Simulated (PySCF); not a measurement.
C₅H₈, SMILES C1CC12CC2, point group D2d.

Level: PBE0/pcSseg-1 in PySCF (density fitting, grid level 2); geometry and Hessian at that level, cubic constants and property derivatives from steps of ±0.6 along each species' dimensionless normal coordinates, second-order vibrational perturbation theory. The parent has the commonest isotopes.

Equilibrium geometry (Å):

| atom | x | y | z |
| --- | --- | --- | --- |
| C1 | -1.2314 | -0.8072 | -0.1141 |
| C2 | -1.2378 | 0.5355 | 0.5967 |
| C3 | -0.0013 | 0.0005 | -0.0052 |
| C4 | 1.4012 | -0.2095 | 0.4027 |
| C5 | 1.0628 | 0.4820 | -0.9070 |
| H6 | -1.3194 | -1.7043 | 0.4970 |
| H7 | -1.7266 | -0.8701 | -1.0820 |
| H8 | -1.3297 | 0.5334 | 1.6818 |
| H9 | -1.7378 | 1.3675 | 0.1030 |
| H10 | 1.8044 | 0.4018 | 1.2088 |
| H11 | 1.8108 | -1.2173 | 0.3523 |
| H12 | 1.2468 | -0.0647 | -1.8307 |
| H13 | 1.2405 | 1.5543 | -0.9741 |

(1) How much do zero-point and thermal motion change the parent's shieldings?

(2) And the bond lengths, in the parent and with ²H at 6?

(3) What are the dipole moments?

The study (216 SCF points, 125 basis functions) took 31 min on 1 thread of Arm Neoverse V2 (shared host) (rough), peak memory 0.58 GiB, launched as `OMP_NUM_THREADS=1 python ens_run.py task.json out`.

## Answers

(1) 
```
atom  σe (ppm)  anharmonic part, 0 K  harmonic part, 0 K  Δσ at 0 K  Δσ at 298.15 K  Δσ at 300 K
  C1    175.73                 -0.95               -4.19      -5.14           -5.42        -5.43
  C3    176.16                 -1.48               -3.55      -5.03           -5.14        -5.14
  H6     30.66                 -0.13               -0.58      -0.71           -0.72        -0.72
```

(2) 
```tsv
bond	re (Å)	⟨r⟩ at 0 K	between mean positions	⟨r⟩, labelled
C1–C2	1.5192	1.5299	1.5275	1.5297
C2–C3	1.4756	1.4837	1.4810	1.4838
C1–H6	1.0890	1.1096	1.0928	1.1042
```

(3) 0.000 D at equilibrium; averaged at 0 K: parent 0.001 D; ²H at 6 0.008 D.
